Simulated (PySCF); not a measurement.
# Partners of methylamine

Gas-phase complexes of methylamine, each in one structure from a short search with a few starts, optimised by PBE0-D3(BJ)/def2-SVPD or PBE0-D3(BJ)/def2-TZVPD; other ways of binding may lie lower. Energies in kcal/mol, wB97M-D3(BJ)/def2-TZVPD, counterpoise-corrected (PySCF): interaction is complex less parts frozen as they stand in it, binding adds what it costs to deform them. Contacts are written partner···methylamine; electrostatic, Pauli and orbital are terms of the uncorrected same energy, whose rest is dispersion or correlation.

2 other partners are left out, for which the search missed the form known or expected to bind best.

Frequency runs check only 3 of the 7 structures; an imaginary mode is left, so that the point isn't a minimum, in the complex with carbon disulfide (41i cm⁻¹).

Order these partners of methylamine by binding energy, strongest first: hydrogen chloride, methanol, methane, BeF2, carbon disulfide, chlorine, PH2F.

BeF2 (-31.2), hydrogen chloride (-9.6), PH2F (-8.7), methanol (-7.3), chlorine (-3.9), carbon disulfide (-1.7), methane (-0.8).
```
          partner  contact  distance (Å)  binding  interaction  electrostatic  Pauli  orbital
             BeF2   Be···N          1.75    -31.2        -43.3          -64.5   56.2    -34.0
hydrogen chloride    H···N          1.43     -9.6        -17.2          -40.4   68.3    -43.6
             PH2F    P···N          2.42     -8.7        -10.2          -31.1   42.3    -19.2
         methanol    H···N          1.85     -7.3         -7.7          -15.4   16.5     -7.4
         chlorine   Cl···N          2.30     -3.9         -9.4          -35.4   55.7    -28.4
 carbon disulfide    S···H          3.14     -1.7         -1.7           -1.7    2.5     -0.7
          methane    H···N          2.70     -0.8         -0.8           -1.2    1.4     -0.6
```

Run times: 10 timed runs behind this (inputs of 9 to 13 atoms) took 43 s to 13 min of wall time each (median 57 s), on one thread of various Arm Neoverse and Intel Xeon processors. The hosts were shared with other jobs.
